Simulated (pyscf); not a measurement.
A first-order saddle from PySCF, ωB97X-D3(BJ)/def2-SVP:

```xyz
9

Zn     0.7614    -0.2614    -0.5734
H     -0.0266     1.1818    -1.6154
H      2.0486    -0.7809    -1.2208
O     -0.5431    -0.2821     0.7730
Si    -1.9332     0.9933     0.7854
H     -0.5161    -0.8971     1.5150
H     -0.6429     1.3151    -1.0755
H     -1.7145     1.4370     2.2263
H     -3.0496    -0.0040     1.0643
```
Charge 0, spin multiplicity 1.

Surface: singlet, charge 0. Lowest wavenumbers (cm⁻¹): 230i, 39, 172, 188, 354.

Task: Name the species on either side of this saddle.

Result: `[ZnH2]` + `[OH][SiH3]` <-> `[OH][SiH2][ZnH]` + `[H][H]`, a four-centre exchange read from left to right: H–Zn, H–Si broken and Si–Zn, H–H formed. At ωB97M-D3(BJ)/def2-TZVP it lies +174.2 kJ/mol from the left side and +161.7 kJ/mol from the right (each side as separated species at their lowest minima found). On the reactant side the descent ends in an adduct with a O–Zn contact, 34.4 kJ/mol under the separated species and 205.1 kJ/mol under the saddle at ωB97X-D3(BJ)/def2-TZVP. HO–SiH₂–ZnH lies 63.7 kJ/mol over its isomer H₃Si–O–ZnH (electronic energy, ωB97M-D3(BJ)/def2-TZVP). One saddle was located; it need not be the lowest between these sides. Elements up to Kr have no core potential and no relativistic terms here.
